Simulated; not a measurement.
**AlAs, singlet: vertical spin and charge gaps**

Geometry (PBE0/def2-TZVP stationary point for this spin):

```xyz
2

Al    0.0000    0.0000    0.0000
As    0.0000    0.0000    2.1620
```

Basis 6-31G (Cartesian d functions). Only valence electrons are correlated (noble-gas cores and the filled d shells of p-block atoms frozen). R marks a restricted (for open shells ROHF) determinant. Active spaces: valence = (8e, 8o) chosen from the atoms' valence shells. No spin–orbit coupling is included, and no scalar relativity.

Gaps are energies of the second state less the first, at fixed atoms, for a selection of the levels run; each method lands on the state that its own search finds for that charge and spin.

Removing an electron, to the doublet: 7.635 eV at full CI (singlet A1, doublet ion B2, in C2v).

Large singles or doubles amplitudes warn of static correlation in the AlAs singlet and the AlAs⁺ doublet.

```json
{"level": "RHF", "gap (eV)": "6.907", "error (meV)": "-728"}
{"level": "RMP2", "gap (eV)": "7.697", "error (meV)": "62"}
{"level": "RCCSD", "gap (eV)": "7.562", "error (meV)": "-73"}
{"level": "RCCSD(T)", "gap (eV)": "7.627", "error (meV)": "-8"}
{"level": "BCCD(T)", "gap (eV)": "7.635", "error (meV)": "0"}
{"level": "RCCSDT", "gap (eV)": "7.623", "error (meV)": "-12"}
{"level": "CISDTQ", "gap (eV)": "7.597", "error (meV)": "-38"}
{"level": "RCCSDT(Q)", "gap (eV)": "7.642", "error (meV)": "7"}
{"level": "CASSCF (valence space)", "gap (eV)": "7.441", "error (meV)": "-194"}
{"level": "NEVPT2 (valence space)", "gap (eV)": "7.569", "error (meV)": "-66"}
{"level": "MRCISD (valence space)", "gap (eV)": "7.625", "error (meV)": "-10"}
{"level": "MRCISD+Q (valence space)", "gap (eV)": "7.633", "error (meV)": "-2"}
```

Triplet less singlet: -0.257 eV at RCCSDT(Q).

Large singles or doubles amplitudes warn of static correlation in the AlAs singlet.

```csv
level,gap (eV),error (meV)
RHF,-1.353,-1096
RMP2,-0.398,-141
RCCSD,-0.376,-119
RCCSD(T),-0.283,-26
BCCD(T),-0.280,-23
RCCSDT,-0.277,-20
CISDTQ,-0.310,-53
CASSCF (valence space),-0.166,91
NEVPT2 (valence space),-0.237,20
MRCISD (valence space),-0.260,-3
MRCISD+Q (valence space),-0.265,-8
```

The reference is named with each gap: full CI where it ran, else the highest cluster level, uncertain by about the last step of the series.

Timing: 61 timed runs behind this (inputs of 2 atoms) took 1.6 s to 2 min of wall time each (median 7.5 s), on one thread of Arm Neoverse V2. Among them: PBE0/6-31G (4 runs), 1.6 to 12 s each; BCCD(T)/6-31G (3 runs), 4.6 to 7.5 s each; CCSD(T)/6-31G (6 runs), 4.2 to 19 s each; PBE/6-31G (3 runs), 2.4 to 10 s each; CCSDT(Q)/6-31G (6 runs), 9 to 26 s each; CCSDTQ/6-31G, 19 s. Launch command: `dft run in.yaml --threads 1 --pin off --events-out ev --progress --plain --max-ram 2393MiB`. Each time covers all that its run computed. The hosts were shared, so the times are rough. The program was a development build.
